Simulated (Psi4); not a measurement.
**revPBE/aug-cc-pVDZ run of BNH3Cl (SMILES NBCl)**

Aim: the vertical electron affinity of BNH3Cl at revPBE/aug-cc-pVDZ, from 2 runs. 

The calculation is run with Psi4 1.11.

1 further run of the same task is left out (set aside as unsound or not needed). Runs told in other sessions of the task aren't counted.

## 1. The molecule

BNH3Cl has 6 atoms, charge 0, and is taken as a singlet. As SMILES, `NBCl`. The coordinates come from a PBE0-D4/def2-TZVP relaxation.

Bond lengths: N1–B2 1.383 Å, B2–Cl3 1.768 Å, N1–H4 1.005 Å, N1–H5 1.006 Å, B2–H6 1.191 Å. Angles: N1–B2–Cl3 119.7°, N1–B2–H6 121.5°, Cl3–B2–H6 118.8°, B2–N1–H4 122.2°, B2–N1–H5 123.2°, H4–N1–H5 114.7°.

## 2. A single-point energy at revPBE/aug-cc-pVDZ

job.json

```json
{
 "schema_name": "qcschema_input",
 "schema_version": 1,
 "molecule": {
  "schema_name": "qcschema_molecule",
  "schema_version": 2,
  "symbols": ["N", "B", "Cl", "H", "H", "H"],
  "geometry": [-0.74757565, -0.01473986, -1.24343979, 0.69844278, -0.30027748, 0.91406053, 1.00136587, 2.24745128, 3.05379742, -0.96716183, -1.41597179, -2.50691068, -1.66031337, 1.59587371, -1.67845474, 1.75517762, -2.23346731, 1.37401987],
  "molecular_charge": 0,
  "molecular_multiplicity": 1,
  "fix_symmetry": "c1",
  "fix_com": true,
  "fix_orientation": true
 },
 "driver": "energy",
 "model": {
  "method": "revpbe",
  "basis": "aug-cc-pVDZ"
 },
 "keywords": {
  "puream": true,
  "e_convergence": 1e-09,
  "d_convergence": 1e-08,
  "scf_type": "pk",
  "dft_radial_points": 99,
  "dft_spherical_points": 590
 }
}
```

The run is started by

```console
$ psi4 --qcschema job.json -n 1 --memory 2200MB
```

stdout:

```text
[...]
  Running in c1 symmetry.
[...]
  Nuclear repulsion =   85.398153575896458
[...]
  Multiplicity = 1
[...]
  Nalpha       = 16
  Nbeta        = 16
[...]
    Number of basis functions: 100
[...]
   @RKS iter   1:  -541.13962674595678    6.54968e-03   9.74222e-03 ADIIS/DIIS
[...]
   @RKS iter  12:  -541.60030857034315   -3.18323e-12   3.66341e-09 DIIS
[...]
    Orbital Energies [Eh]
    ---------------------
    Doubly Occupied:
       1A   -100.681891     2A    -14.028659     3A     -9.170099
       4A     -6.985878     5A     -6.979988     6A     -6.978316
       7A     -6.556925     8A     -0.818940     9A     -0.747711
      10A     -0.487501    11A     -0.481679    12A     -0.387358
      13A     -0.329074    14A     -0.312849    15A     -0.264047
      16A     -0.258996
[...]
  @RKS Final Energy:  -541.60030857034315
   => Energetics <=
    Nuclear Repulsion Energy =             85.3981535758964583
    One-Electron Energy =                -914.2922870383334839
    Two-Electron Energy =                 327.5607812843586544
    DFT Exchange-Correlation Energy =     -40.2669563922648237
    Empirical Dispersion Energy =           0.0000000000000000
    VV10 Nonlocal Energy =                  0.0000000000000000
    Total Energy =                       -541.6003085703431452
[...]
 Multipole Moments:
 ------------------------------------------------------------------------------------
     Multipole            Electronic (a.u.)      Nuclear  (a.u.)        Total (a.u.)
 ------------------------------------------------------------------------------------
 L = 1.  Multiply by 2.5417464519 to convert [e a0] to [Debye]
 Dipole X            :        -14.8656171           14.4101066           -0.4555106
 Dipole Y            :        -34.8168036           34.5485399           -0.2682637
 Dipole Z            :        -45.8808547           44.9694347           -0.9114200
 Magnitude           :                                                    1.0536326
[...]
```

The result, in JSON:

```text
{
 "driver": "energy",
 "model": {
  "method": "revpbe",
  "basis": "aug-cc-pVDZ"
 },
 "success": true,
 "return_result": -541.6003085703431,
 "properties": {
  "calcinfo_nbasis": 100,
  "calcinfo_nmo": 100,
  "calcinfo_nalpha": 16,
  "calcinfo_nbeta": 16,
  "calcinfo_natom": 6,
  "nuclear_repulsion_energy": 85.39815357589646,
  "return_energy": -541.6003085703431,
  "scf_one_electron_energy": -914.2922870383335,
  "scf_two_electron_energy": 327.56078128435865,
  "scf_xc_energy": -40.266956392264824,
  "scf_dipole_moment": [-0.45551055801026585, -0.26826367132684936, -0.9114199971669734],
  "scf_total_energy": -541.6003085703431,
  "scf_iterations": 12
 }
}
```

Run time: 18 s. Hardware: 1 thread of Intel Xeon 6975P-C (Granite Rapids), shared host; peak memory 0.97 GiB.

## 3. The doublet anion

calc.dat

```
memory 2200 MB

molecule {
  -1 2
  N     -0.395600    -0.007800    -0.658000
  B      0.369600    -0.158900     0.483700
  Cl     0.529900     1.189300     1.616000
  H     -0.511800    -0.749300    -1.326600
  H     -0.878600     0.844500    -0.888200
  H      0.928800    -1.181900     0.727100
  symmetry c1
  no_reorient
  no_com
}

set globals {
  basis aug-cc-pVDZ
  reference uks
  puream true
  e_convergence 1e-09
  d_convergence 1e-08
  scf_type pk
  dft_radial_points 99
  dft_spherical_points 590
  maxiter 100
}

e_tot, wfn = energy('revpbe', return_wfn=True)
```

The run is started by

```console
$ psi4 -n 1 calc.dat calc.out
```

calc.out:

```text
[...]
  Running in c1 symmetry.
[...]
  Nuclear repulsion =   85.398153537645058
[...]
  Multiplicity = 2
[...]
  Nalpha       = 17
  Nbeta        = 16
[...]
    Number of basis functions: 100
[...]
   @UKS iter   1:  -540.79351854509321    3.52658e-01   1.15587e-02 ADIIS/DIIS
[...]
   @UKS iter  17:  -541.58476289185762   -1.73941e-11   4.58580e-09 DIIS
[...]
   @S^2 Observed:                7.500506683E-01
[...]
    Orbital Energies [Eh]
    ---------------------
    Alpha Occupied:
       1A   -100.563417     2A    -13.885001     3A     -9.051844
       4A     -6.867459     5A     -6.861735     6A     -6.860179
       7A     -6.426116     8A     -0.677378     9A     -0.627377
      10A     -0.350613    11A     -0.338215    12A     -0.262206
      13A     -0.205327    14A     -0.189513    15A     -0.145440
      16A     -0.126162    17A      0.065973
    Alpha Virtual:
      18A      0.082464    19A      0.088464    20A      0.092208
      21A      0.107309    22A      0.112017    23A      0.128142
      24A      0.144709    25A      0.171561    26A      0.185752
[...]
  @UKS Final Energy:  -541.58476289185762
   => Energetics <=
    Nuclear Repulsion Energy =             85.3981535376450580
    One-Electron Energy =                -918.3349601862796590
    Two-Electron Energy =                 331.7089922874876038
    DFT Exchange-Correlation Energy =     -40.3569485307106248
    Empirical Dispersion Energy =           0.0000000000000000
    VV10 Nonlocal Energy =                  0.0000000000000000
    Total Energy =                       -541.5847628918576220
  UHF NO Occupations:
  HONO-2 :   15  A 1.9999926
  HONO-1 :   16  A 1.9999917
[...]
 Multipole Moments:
 ------------------------------------------------------------------------------------
     Multipole            Electronic (a.u.)      Nuclear  (a.u.)        Total (a.u.)
 ------------------------------------------------------------------------------------
 L = 1.  Multiply by 2.5417464519 to convert [e a0] to [Debye]
 Dipole X            :        -13.0064797           14.4101066            1.4036268
 Dipole Y            :        -34.5349575           34.5485399            0.0135824
 Dipole Z            :        -42.6639954           44.9694347            2.3054392
 Magnitude           :                                                    2.6991485
[...]
```

Wall time 30 s (1 thread of Intel Xeon 6975P-C (Granite Rapids), shared host); peak memory 0.98 GiB.

## 4. Outcome

Level: revPBE/aug-cc-pVDZ.

| quantity | value |
| --- | --- |
| singlet BNH3Cl: total energy | -541.60031 Eh |
| singlet BNH3Cl: dipole moment | 2.68 D |
| singlet BNH3Cl: HOMO energy | -7.05 eV |
| singlet BNH3Cl: LUMO energy | -0.80 eV |
| singlet BNH3Cl: HOMO–LUMO gap | 6.25 eV |
| doublet anion: total energy | -541.58476 Eh |
| doublet anion: HOMO energy (highest over α and β) | 1.80 eV |
| doublet anion: LUMO energy (lowest over α and β) | 2.24 eV |
| doublet anion: ⟨S²⟩ | 0.750 |
| vertical electron affinity (to the doublet anion) | -0.423 eV |

The anion lies 0.42 eV (9.8 kcal/mol) above the neutral: the electron isn't bound at this level, and such a value depends on the basis. The HOMO (doublet anion) lies at positive energy, 1.80 eV, from the functional's self-interaction, a short basis or an electron that isn't bound; only total energies against the neutral tell.
